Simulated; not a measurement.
Ideal-gas functions of C$_{2}$H$_{3}$F$_{2}$, SMILES `[CH2]C(F)F` radical at 298.15 K and 1 bar, from a frequency run at PBE0-D4/def2-TZVP.

Molar mass 65.04 g/mol, point group Cs (symmetry number 1), electronic degeneracy 2, moments of inertia 51.417, 51.986, 94.842 u Å². Harmonic wavenumbers (cm⁻¹, unscaled): 47, 392, 428, 500, 649, 912, 991, 1150, 1172, 1370, 1374, 1442, 3011, 3189, 3310.

Use S(trans) = R[1.5 ln M + 2.5 ln T − 1.1517]; rotational temperatures θ = 24.2544 K / I; S(rot) = R[ln(√π/σ · √(T³/θAθBθC)) + 1.5]; for each mode x = 1.438777 ν̃/T, S = R[x/(eˣ − 1) − ln(1 − e⁻ˣ)] and H = RT x/(eˣ − 1); 1 cm⁻¹ = 0.0119627 kJ/mol; R = 8.31446 J/(mol·K).

Question: By hand: the entropy, in J/(mol·K).

Answer: Translation 160.9. Rotation: θ = 0.4717, 0.4666, 0.2557 K, giving 100.3. Vibration, mode by mode: 20.67, 4.15, 3.62, 2.75, 1.56, 0.56, 0.41, 0.21, 0.19, 0.09, 0.08, 0.06, 0.00, 0.00, 0.00, in all 34.4. Electronic 5.8. Sum 301.4 J/(mol·K).

Question: By hand: H − E and G − E in kJ/mol, counted from the electronic energy.

Answer: Zero-point energy ½ × 19937 × 0.0119627 = 119.3; thermal vibration 5.1; translation, rotation and pV give 4 RT = 9.9. H − E = 134.3 kJ/mol, and G − E = 134.3 − 298.15 × 301.4/1000 = 44.4 kJ/mol.

Vibration gives 11 % of the entropy, 20.7 J/(mol·K) of it from the mode under 150 cm⁻¹: soft modes count most, and the harmonic formula is weakest for them.

Wall times of runs on this molecule (7 atoms): PBE0-D4/def2-TZVP relaxation, 14 s; PBE0-D4/def2-TZVP vibrational analysis, 71 s. They ran on 2 threads of AMD EPYC 7R13. The hosts were shared with other jobs. The program was a development build.
